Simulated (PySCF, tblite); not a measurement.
# C2H6: changes of charge, part 2 of 2

tblite 0.8.0 and PySCF 2.14.0. Atoms count from 0. The steps go on from the part before.

### 11 Harmonic vibrations (C2H6+ (doublet)): PBE0-D3(BJ)/def2-SVP

The job: settings as JSON, then the geometry in Å.

```
{"job": {"xc": "PBE0", "basis": "def2-SVP", "d3": "d3bj", "grid": 2, "kind": "hessian"}, "charge": 1, "multiplicity": 2}
C     -0.690858     0.173303    -0.049490
C      0.700007    -0.164061     0.024574
H     -1.308829    -0.612569    -0.609721
H     -0.971291     1.193248    -0.336078
H     -1.285809    -0.195015     0.858037
H      0.980496    -1.184060     0.310890
H      1.317732     0.621533     0.585684
H      1.295527     0.205241    -0.882117
```

Output:

```text
coarse grid: 5896 points
cycle   1  E = -79.2293464326  dE =  2.990e-01  |g| = 9.936e-02  |ddm| = 1.716e+00
cycle   2  E = -79.2370942617  dE = -7.748e-03  |g| = 2.151e-02  |ddm| = 2.021e-01
cycle   3  E = -79.2373852987  dE = -2.910e-04  |g| = 7.678e-03  |ddm| = 3.049e-02
cycle   4  E = -79.2374161486  dE = -3.085e-05  |g| = 4.147e-03  |ddm| = 1.007e-02
cycle   5  E = -79.2374261947  dE = -1.005e-05  |g| = 8.318e-04  |ddm| = 4.034e-03
cycle   6  E = -79.2374269973  dE = -8.025e-07  |g| = 2.025e-04  |ddm| = 1.536e-03
final grid: 54648 points
cycle   7  E = -79.2491025803  dE = -9.357e-06  |g| = 2.622e-03  |ddm| = 6.964e-03
cycle   8  E = -79.2491023225  dE =  2.577e-07  |g| = 2.749e-03  |ddm| = 4.412e-03
cycle   9  E = -79.2491063728  dE = -4.050e-06  |g| = 9.304e-05  |ddm| = 2.261e-03
cycle  10  E = -79.2491063750  dE = -2.240e-09  |g| = 7.999e-05  |ddm| = 1.464e-04
cycle  11  E = -79.2491063788  dE = -3.770e-09  |g| = 1.492e-05  |ddm| = 7.839e-05
cycle  12  E = -79.2491063790  dE = -2.482e-10  |g| = 3.521e-06  |ddm| = 2.339e-05
cycle  13  E = -79.2491063791  dE = -2.780e-11  |g| = 4.930e-07  |ddm| = 1.055e-05
converged SCF energy = -79.2491063791

mode    cm-1
  1     298.9
  2     382.6
  3     440.1
  4     661.6
  5     764.7
  6     783.0
  7    1089.5
  8    1150.7
  9    1198.2
 10    1298.4
 11    1377.4
 12    1499.1
 13    2551.4
 14    2608.7
 15    2684.1
 16    2824.6
 17    3216.5
 18    3223.2
ZPE 167.794  H(298)-E 181.411  G(298)-E 106.283 kJ/mol  S 251.98 J/(mol K)
```

It took 34 s on 1 thread of Arm Neoverse V1, shared host; peak memory 0.93 GiB.

Zero-point energy 167.79 kJ/mol (xTB gave 172.87).

### 12 Single point (C₂H₆): wB97X-D3(BJ)/ma-def2-TZVP

Geometry: PBE0-D3(BJ)/def2-SVP, that of another charge or spin state.

The job, as its differences from that of step 11:

```diff
@@ -1,2 +1,2 @@
-{"job": {"xc": "PBE0", "basis": "def2-SVP", "d3": "d3bj", "grid": 2, "kind": "hessian"}, "charge": 1, "multiplicity": 2}
+{"job": {"kind": "sp", "xc": "wB97X", "basis": "ma-def2-TZVP", "d3": "d3bj", "grid": 2}, "charge": 0, "multiplicity": 1}
 C     -0.690858     0.173303    -0.049490
```

Output:

```text
coarse grid: 5896 points
cycle   1  E = -79.8703873846  dE =  1.388e-03  |g| = 1.482e-01  |ddm| = 1.646e+00
cycle   2  E = -79.8749714424  dE = -4.584e-03  |g| = 8.613e-02  |ddm| = 1.505e-01
cycle   3  E = -79.8766995811  dE = -1.728e-03  |g| = 1.959e-02  |ddm| = 5.390e-02
cycle   4  E = -79.8768111079  dE = -1.115e-04  |g| = 1.280e-03  |ddm| = 1.786e-02
cycle   5  E = -79.8768123969  dE = -1.289e-06  |g| = 2.509e-04  |ddm| = 3.494e-03
final grid: 54648 points
cycle   6  E = -79.8695457076  dE = -1.976e-05  |g| = 1.536e-03  |ddm| = 1.416e-02
cycle   7  E = -79.8695461245  dE = -4.169e-07  |g| = 9.496e-04  |ddm| = 1.546e-03
cycle   8  E = -79.8695463253  dE = -2.008e-07  |g| = 1.699e-04  |ddm| = 5.941e-04
cycle   9  E = -79.8695463353  dE = -1.002e-08  |g| = 1.865e-05  |ddm| = 1.544e-04
cycle  10  E = -79.8695463355  dE = -2.115e-10  |g| = 3.690e-06  |ddm| = 3.895e-05
converged SCF energy = -79.8695463355
```

Wall time 1.4 s (1 thread of Arm Neoverse V1, shared host).

### 13 Single point (C2H6+ (doublet)): wB97X-D3(BJ)/ma-def2-TZVP

Geometry: PBE0-D3(BJ)/def2-SVP.

The job, as its differences from that of step 12:

```diff
@@ -1,2 +1,2 @@
-{"job": {"kind": "sp", "xc": "wB97X", "basis": "ma-def2-TZVP", "d3": "d3bj", "grid": 2}, "charge": 0, "multiplicity": 1}
+{"job": {"kind": "sp", "xc": "wB97X", "basis": "ma-def2-TZVP", "d3": "d3bj", "grid": 2}, "charge": 1, "multiplicity": 2}
 C     -0.690858     0.173303    -0.049490
```

Output:

```text
final grid: 54648 points
cycle   1  E = -79.4680720750  dE = -2.212e-02  |g| = 1.334e-01  |ddm| = 2.373e-01
cycle   2  E = -79.4727989102  dE = -4.727e-03  |g| = 8.584e-02  |ddm| = 1.173e-01
cycle   3  E = -79.4763208424  dE = -3.522e-03  |g| = 4.384e-03  |ddm| = 4.629e-02
cycle   4  E = -79.4763431153  dE = -2.227e-05  |g| = 1.195e-03  |ddm| = 7.776e-03
cycle   5  E = -79.4763453003  dE = -2.185e-06  |g| = 3.422e-04  |ddm| = 2.138e-03
cycle   6  E = -79.4763455099  dE = -2.096e-07  |g| = 7.325e-05  |ddm| = 7.006e-04
cycle   7  E = -79.4763455197  dE = -9.852e-09  |g| = 1.930e-05  |ddm| = 1.756e-04
converged SCF energy = -79.4763455197
```

Run time: 2.4 s. Hardware: 1 thread of Arm Neoverse V1, shared host.

### 14 Single point (C₂H₆): wB97X-D3(BJ)/ma-def2-TZVP in acetonitrile

Geometry: PBE0-D3(BJ)/def2-SVP.

The job: settings as JSON, then the geometry in Å.

```
{"job": {"kind": "sp", "xc": "wB97X", "basis": "ma-def2-TZVP", "d3": "d3bj", "grid": 2, "solvent": "acetonitrile"}, "charge": 0, "multiplicity": 1}
C     -0.750163     0.103646    -0.022529
C      0.754765    -0.098921     0.010272
H     -1.234258    -0.570870    -0.746178
H     -1.014265     1.133962    -0.308375
H     -1.206574    -0.089967     0.960960
H      1.018857    -1.129170     0.296368
H      1.238915     0.575761     0.733728
H      1.211147     0.094412    -0.973284
```

Output:

```text
final grid: 54648 points
cycle   1  E = -79.9075676851  dE = -1.833e-05  |g| = 2.576e-03  |ddm| = 2.793e-02
cycle   2  E = -79.9075694329  dE = -1.748e-06  |g| = 1.426e-03  |ddm| = 8.271e-03
cycle   3  E = -79.9075699868  dE = -5.538e-07  |g| = 3.386e-04  |ddm| = 1.891e-03
cycle   4  E = -79.9075700436  dE = -5.689e-08  |g| = 3.209e-05  |ddm| = 1.742e-03
cycle   5  E = -79.9075700443  dE = -6.959e-10  |g| = 5.277e-06  |ddm| = 1.705e-04
converged SCF energy = -79.9075700443
```

It took 1.4 s on 1 thread of Arm Neoverse V1, shared host.

### 15 Single point (C₂H₆+ (doublet)): wB97X-D3(BJ)/ma-def2-TZVP in acetonitrile

Geometry: PBE0-D3(BJ)/def2-SVP.

The job: settings as JSON, then the geometry in Å.

```
{"job": {"kind": "sp", "xc": "wB97X", "basis": "ma-def2-TZVP", "d3": "d3bj", "grid": 2, "solvent": "acetonitrile"}, "charge": 1, "multiplicity": 2}
C     -0.690858     0.173303    -0.049490
C      0.700007    -0.164061     0.024574
H     -1.308829    -0.612569    -0.609721
H     -0.971291     1.193248    -0.336078
H     -1.285809    -0.195015     0.858037
H      0.980496    -1.184060     0.310890
H      1.317732     0.621533     0.585684
H      1.295527     0.205241    -0.882117
```

Output:

```text
final grid: 54648 points
cycle   1  E = -79.5839257508  dE = -2.328e-04  |g| = 3.914e-03  |ddm| = 4.887e-02
cycle   2  E = -79.5839411384  dE = -1.539e-05  |g| = 1.538e-03  |ddm| = 1.308e-02
cycle   3  E = -79.5839429377  dE = -1.799e-06  |g| = 6.837e-04  |ddm| = 2.962e-03
cycle   4  E = -79.5839433362  dE = -3.986e-07  |g| = 8.266e-05  |ddm| = 1.746e-03
cycle   5  E = -79.5839433469  dE = -1.073e-08  |g| = 2.560e-05  |ddm| = 2.255e-04
cycle   6  E = -79.5839433482  dE = -1.248e-09  |g| = 6.655e-06  |ddm| = 8.369e-05
converged SCF energy = -79.5839433482
```

Run time: 2.3 s. Hardware: 1 thread of Arm Neoverse V1, shared host.

### 16 Changes of charge: wB97X-D3(BJ)/ma-def2-TZVP

This step combines the energies above: geometries from PBE0-D3(BJ)/def2-SVP, zero-point and thermal terms from PBE0-D3(BJ)/def2-SVP.

The job: settings as JSON, then the geometry in Å.

```
{"job": {"kind": "rx", "dirs": [1], "geom": {"xc": "PBE0", "basis": "def2-SVP", "d3": "d3bj", "grid": 1}, "hess": 1, "level": {"xc": "wB97X", "basis": "ma-def2-TZVP", "d3": "d3bj", "solvents": ["acetonitrile"]}}, "charge": 0, "multiplicity": 1}
C     -0.750163     0.103646    -0.022529
C      0.754765    -0.098921     0.010272
H     -1.234258    -0.570870    -0.746178
H     -1.014265     1.133962    -0.308375
H     -1.206574    -0.089967     0.960960
H      1.018857    -1.129170     0.296368
H      1.238915     0.575761     0.733728
H      1.211147     0.094412    -0.973284
```

Output (the driver's rows laid out field by field):

```text
ionisation and electron attachment, wB97X-D3(BJ)/ma-def2-TZVP // PBE0-D3(BJ)/def2-SVP

row 1
  change                  oxidation
  charge                  1
  multiplicity            2
  vertical_ev             12.4427
  vertical_s2             0.754
  formula                 C2H6
  kept                    yes
  pieces                  1
  point_group             C2h
  adiabatic_electronic_ev 11.7149
  adiabatic_ev            11.4208
  free_energy_ev          11.3662
  s2                      0.755
  bonds_moved             0 1 1.519 1.433; 1 6 1.101 1.146; 0 2 1.101 1.146; 0 4 1.101 1.146
  spin_on                 1 C 0.222; 0 C 0.222; 6 H 0.143; 2 H 0.142
  charge_moved            6 H 0.167; 2 H 0.167; 4 H 0.167; 7 H 0.167
  vertical_back_ev        10.6995
  relaxation_parent_ev    1.0153
  relaxation_ion_ev       0.7279
  reorganisation_ev       1.7432
  solution                solvent acetonitrile, absolute_potential_v 8.4577, solvation_parent_kj -1.87, solvation_ion_kj -282.5
```

Wall time 76 s (1 thread of Arm Neoverse V1, shared host).

Energy taken up on oxidation, or given off on reduction (eV; adiabatic with zero-point energy):

```csv
change,product,vertical,adiabatic,free energy,reorganisation,⟨S²⟩
oxidation (multiplicity 2),C2H6,12.44,11.42,11.37,1.74,0.76
```

On oxidation to multiplicity 2 charge changes most on H6 (+0.17 e), H2 (+0.17 e), H4 (+0.17 e); the spin sits on C1 (0.22), C0 (0.22), H6 (0.14); the bond C0–C1 goes from 1.519 to 1.433 Å; the absolute potential is 8.46 V in acetonitrile.

### 17 Single point (C2H6): wB97X-D3(BJ)/STO-3G

Geometry: PBE0-D3(BJ)/def2-SVP.

The job: settings as JSON, then the geometry in Å.

```
{"job": {"kind": "sp", "xc": "wB97X", "basis": "STO-3G", "d3": "d3bj", "grid": 2}, "charge": 0, "multiplicity": 1}
C     -0.750163     0.103646    -0.022529
C      0.754765    -0.098921     0.010272
H     -1.234258    -0.570870    -0.746178
H     -1.014265     1.133962    -0.308375
H     -1.206574    -0.089967     0.960960
H      1.018857    -1.129170     0.296368
H      1.238915     0.575761     0.733728
H      1.211147     0.094412    -0.973284
```

Output:

```text
coarse grid: 5896 points
cycle   1  E = -78.9516775530  dE = -9.237e-02  |g| = 6.613e-02  |ddm| = 2.980e+00
cycle   2  E = -78.9534929580  dE = -1.815e-03  |g| = 1.558e-02  |ddm| = 1.266e-01
cycle   3  E = -78.9535933900  dE = -1.004e-04  |g| = 6.111e-03  |ddm| = 3.178e-02
cycle   4  E = -78.9536050773  dE = -1.169e-05  |g| = 1.262e-04  |ddm| = 9.000e-03
cycle   5  E = -78.9536050842  dE = -6.943e-09  |g| = 9.603e-06  |ddm| = 2.131e-04
final grid: 54648 points
cycle   6  E = -78.9473176825  dE = -1.728e-06  |g| = 3.600e-04  |ddm| = 3.323e-03
cycle   7  E = -78.9473177423  dE = -5.977e-08  |g| = 1.104e-04  |ddm| = 6.857e-04
cycle   8  E = -78.9473177462  dE = -3.878e-09  |g| = 3.598e-05  |ddm| = 2.007e-04
converged SCF energy = -78.9473177462
```

It took 0.34 s on 1 thread of Arm Neoverse V1, shared host.

A normal end doesn't make this result sound: the basis STO-3G is minimal.

### 18 Single point (C₂H₆+ (doublet)): wB97X-D3(BJ)/STO-3G

Geometry: PBE0-D3(BJ)/def2-SVP, that of another charge or spin state.

The job, as its differences from that of step 17:

```diff
@@ -1,2 +1,2 @@
-{"job": {"kind": "sp", "xc": "wB97X", "basis": "STO-3G", "d3": "d3bj", "grid": 2}, "charge": 0, "multiplicity": 1}
+{"job": {"kind": "sp", "xc": "wB97X", "basis": "STO-3G", "d3": "d3bj", "grid": 2}, "charge": 1, "multiplicity": 2}
 C     -0.750163     0.103646    -0.022529
```

Output:

```text
final grid: 54648 points
cycle   1  E = -78.5019495353  dE = -1.305e-02  |g| = 5.415e-02  |ddm| = 2.742e-01
cycle   2  E = -78.5036691593  dE = -1.720e-03  |g| = 2.000e-02  |ddm| = 1.006e-01
cycle   3  E = -78.5039517280  dE = -2.826e-04  |g| = 2.961e-03  |ddm| = 2.765e-02
cycle   4  E = -78.5040034854  dE = -5.176e-05  |g| = 1.922e-03  |ddm| = 1.402e-02
cycle   5  E = -78.5040584413  dE = -5.496e-05  |g| = 1.698e-03  |ddm| = 1.703e-02
cycle   6  E = -78.5041825799  dE = -1.241e-04  |g| = 1.309e-03  |ddm| = 4.826e-02
cycle   7  E = -78.5042383200  dE = -5.574e-05  |g| = 1.130e-03  |ddm| = 2.780e-02
cycle   8  E = -78.5042659805  dE = -2.766e-05  |g| = 1.094e-03  |ddm| = 1.493e-02
cycle   9  E = -78.5043304033  dE = -6.442e-05  |g| = 1.008e-03  |ddm| = 3.604e-02
cycle  10  E = -78.5044430157  dE = -1.126e-04  |g| = 8.870e-04  |ddm| = 8.190e-02
cycle  11  E = -78.5044659460  dE = -2.293e-05  |g| = 6.739e-04  |ddm| = 2.511e-02
cycle  12  E = -78.5044831288  dE = -1.718e-05  |g| = 5.885e-04  |ddm| = 2.798e-02
cycle  13  E = -78.5044944681  dE = -1.134e-05  |g| = 5.764e-04  |ddm| = 5.195e-02
cycle  14  E = -78.5044950238  dE = -5.557e-07  |g| = 4.072e-04  |ddm| = 3.929e-03
cycle  15  E = -78.5044953701  dE = -3.463e-07  |g| = 1.157e-04  |ddm| = 2.260e-03
cycle  16  E = -78.5044954056  dE = -3.549e-08  |g| = 1.024e-05  |ddm| = 1.303e-03
cycle  17  E = -78.5044954061  dE = -4.841e-10  |g| = 1.645e-05  |ddm| = 1.394e-04
converged SCF energy = -78.5044954061
```

Wall time 1.4 s (1 thread of Arm Neoverse V1, shared host).

A normal end doesn't make this result sound: the basis STO-3G is minimal.

### 19 Single point (C2H6): wB97X-D3(BJ)/STO-3G

Geometry: PBE0-D3(BJ)/def2-SVP, that of another charge or spin state.

The job: settings as JSON, then the geometry in Å.

```
{"job": {"kind": "sp", "xc": "wB97X", "basis": "STO-3G", "d3": "d3bj", "grid": 2}, "charge": 0, "multiplicity": 1}
C     -0.690858     0.173303    -0.049490
C      0.700007    -0.164061     0.024574
H     -1.308829    -0.612569    -0.609721
H     -0.971291     1.193248    -0.336078
H     -1.285809    -0.195015     0.858037
H      0.980496    -1.184060     0.310890
H      1.317732     0.621533     0.585684
H      1.295527     0.205241    -0.882117
```

Output:

```text
coarse grid: 5896 points
cycle   1  E = -78.8975325257  dE = -1.181e-02  |g| = 7.621e-02  |ddm| = 3.045e+00
cycle   2  E = -78.8999291973  dE = -2.397e-03  |g| = 2.130e-02  |ddm| = 1.487e-01
cycle   3  E = -78.9000926923  dE = -1.635e-04  |g| = 8.844e-03  |ddm| = 4.073e-02
cycle   4  E = -78.9001184093  dE = -2.572e-05  |g| = 2.400e-04  |ddm| = 1.311e-02
cycle   5  E = -78.9001184378  dE = -2.848e-08  |g| = 2.542e-05  |ddm| = 4.461e-04
final grid: 54648 points
cycle   6  E = -78.8938353102  dE = -2.329e-06  |g| = 6.308e-04  |ddm| = 4.133e-03
cycle   7  E = -78.8938354159  dE = -1.057e-07  |g| = 2.567e-04  |ddm| = 1.143e-03
cycle   8  E = -78.8938354378  dE = -2.189e-08  |g| = 4.565e-05  |ddm| = 3.755e-04
cycle   9  E = -78.8938354386  dE = -7.500e-10  |g| = 9.232e-07  |ddm| = 8.188e-05
converged SCF energy = -78.8938354386
```

It took 0.35 s on 1 thread of Arm Neoverse V1, shared host.

The run ended normally, but its values are not to be used for the molecule: the basis STO-3G is minimal.

### 20 Single point (C2H6+ (doublet)): wB97X-D3(BJ)/STO-3G

Geometry: PBE0-D3(BJ)/def2-SVP.

The job, as its differences from that of step 19:

```diff
@@ -1,2 +1,2 @@
-{"job": {"kind": "sp", "xc": "wB97X", "basis": "STO-3G", "d3": "d3bj", "grid": 2}, "charge": 0, "multiplicity": 1}
+{"job": {"kind": "sp", "xc": "wB97X", "basis": "STO-3G", "d3": "d3bj", "grid": 2}, "charge": 1, "multiplicity": 2}
 C     -0.690858     0.173303    -0.049490
```

Output:

```text
final grid: 54648 points
cycle   1  E = -78.5219881651  dE = -1.275e-02  |g| = 6.097e-02  |ddm| = 2.782e-01
cycle   2  E = -78.5240658455  dE = -2.078e-03  |g| = 2.577e-02  |ddm| = 1.160e-01
cycle   3  E = -78.5245011894  dE = -4.353e-04  |g| = 2.823e-03  |ddm| = 3.393e-02
cycle   4  E = -78.5245162827  dE = -1.509e-05  |g| = 2.505e-04  |ddm| = 9.817e-03
cycle   5  E = -78.5245163837  dE = -1.010e-07  |g| = 5.175e-05  |ddm| = 7.714e-04
cycle   6  E = -78.5245163878  dE = -4.134e-09  |g| = 1.509e-05  |ddm| = 1.488e-04
converged SCF energy = -78.5245163878
```

It took 0.62 s on 1 thread of Arm Neoverse V1, shared host.

A normal end doesn't make this result sound: the basis STO-3G is minimal.

### 21 Changes of charge: wB97X-D3(BJ)/STO-3G

This step combines the energies above: geometries from PBE0-D3(BJ)/def2-SVP, zero-point and thermal terms from PBE0-D3(BJ)/def2-SVP.

The job: settings as JSON, then the geometry in Å.

```
{"job": {"kind": "rx", "dirs": [1], "geom": {"xc": "PBE0", "basis": "def2-SVP", "d3": "d3bj", "grid": 1}, "hess": 1, "level": {"xc": "wB97X", "basis": "STO-3G", "d3": "d3bj"}}, "charge": 0, "multiplicity": 1}
C     -0.750163     0.103646    -0.022529
C      0.754765    -0.098921     0.010272
H     -1.234258    -0.570870    -0.746178
H     -1.014265     1.133962    -0.308375
H     -1.206574    -0.089967     0.960960
H      1.018857    -1.129170     0.296368
H      1.238915     0.575761     0.733728
H      1.211147     0.094412    -0.973284
```

Output (the driver's rows laid out field by field):

```text
ionisation and electron attachment, wB97X-D3(BJ)/STO-3G // PBE0-D3(BJ)/def2-SVP

row 1
  change                  oxidation
  charge                  1
  multiplicity            2
  vertical_ev             12.0498
  vertical_s2             0.752
  formula                 C2H6
  kept                    yes
  pieces                  1
  point_group             C2h
  adiabatic_electronic_ev 11.505
  adiabatic_ev            11.211
  free_energy_ev          11.1564
  s2                      0.753
  bonds_moved             0 1 1.519 1.433; 1 6 1.101 1.146; 0 2 1.101 1.146; 0 4 1.101 1.146
  vertical_back_ev        10.0497
  relaxation_parent_ev    1.4553
  relaxation_ion_ev       0.5448
  reorganisation_ev       2.0001
```

It took 2.9 s on 1 thread of Arm Neoverse V1, shared host.

**Diagnosis.** The input is at fault (the basis is minimal or nearly so), so its values are no properties of the molecule.

### 22 Summary of results

The summary covers parts 1 to 2.

```
                                     quantity                                  value
    strongest single infrared mode (GFN2-xTB)                   3040 cm⁻¹, 92 km/mol
                 zero-point energy (GFN2-xTB)                          46.6 kcal/mol
                                  point group                                    D3d
         rotational constants (main isotopes)                79.69, 20.04, 20.04 GHz
ionisation energy (wB97X-D3(BJ)/ma-def2-TZVP)  vertical 12.44 eV, adiabatic 11.42 eV
                                         runs     0 failed, 5 ended on unsound input
```

In words: No mode is imaginary among the 18: a minimum at this level. GFN2-xTB is a fitted tight-binding method: band positions and strengths are rough. Its intensities can rank the bands wrongly. Relaxing lowered the energy by 0.024 eV in 2 steps; the close pair that moved most is C0–H4, from 1.088 to 1.101 Å (PBE0/def2-SVP). At wB97X-D3(BJ)/ma-def2-TZVP, relaxation with the zero-point term after oxidation moves the energy taken up from 12.44 eV (vertical) to 11.42 eV (adiabatic, with zero-point energy).
